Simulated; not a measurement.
Reaction: C4H6 (but-1-yne, SMILES C#CCC) → C2H (SMILES C#[C], doublet) + C2H5 (SMILES [CH2]C, doublet) (the C-C bond breaks)
Each species at its own B3LYP-D3(BJ)/def2-TZVP minimum.

Total energies in hartree. Open shells are spin-unrestricted; no spin-orbit coupling. Cores are frozen in correlated methods. No relativity. The UHF reference of C2H ([C]#C, doublet) is spin-contaminated (<S^2> up to 0.36 over the pure value in the sets run).

| species | HF/cc-pVTZ | CCSD(T)/cc-pVTZ | HF/cc-pVQZ | CCSD(T)/cc-pVQZ | CCSD(T)/cc-pVDZ | CCSDT(Q)/cc-pVDZ |
|---|---|---|---|---|---|---|
| 1: C4H6 (but-1-yne, SMILES C#CCC) | -154.95621 | -155.67425 | -154.96615 | -155.71932 | -155.51253 | -155.51483 |
| 2: C2H (SMILES [C]#C, doublet) | -76.17745 | -76.46716 | -76.18236 | -76.48720 | -76.39801 | -76.40053 |
| 3: C2H5 (SMILES [CH2]C, doublet) | -78.62785 | -79.00245 | -78.63306 | -79.02569 | -78.91562 | -78.91668 |

Work out the bond dissociation energy (0 K, harmonic B3LYP-D3(BJ) zero-point energies) in kcal/mol: take Hartree-Fock from cc-pVQZ, extrapolate the CCSD(T) correlation energy as X^-3 (X = 3, 4), and add CCSDT(Q) - CCSD(T) in cc-pVDZ. The further terms named in the bracket sum to -0.01129 hartree. 1 hartree = 627.51 kcal/mol.


Species 1: correlation (64·(-0.75317) - 27·(-0.71804))/37 = -0.77881; step -0.00230; E1 = -154.96615 + (-0.77881) + (-0.00230) = -155.74726
Species 2: correlation (64·(-0.30484) - 27·(-0.28971))/37 = -0.31588; step -0.00252; E2 = -76.18236 + (-0.31588) + (-0.00252) = -76.50076
Species 3: correlation (64·(-0.39263) - 27·(-0.37460))/37 = -0.40579; step -0.00106; E3 = -78.63306 + (-0.40579) + (-0.00106) = -79.03991
-1·E1 +1·E2 +1·E3 -0.01129 = 0.19530 hartree = 122.6 kcal/mol.
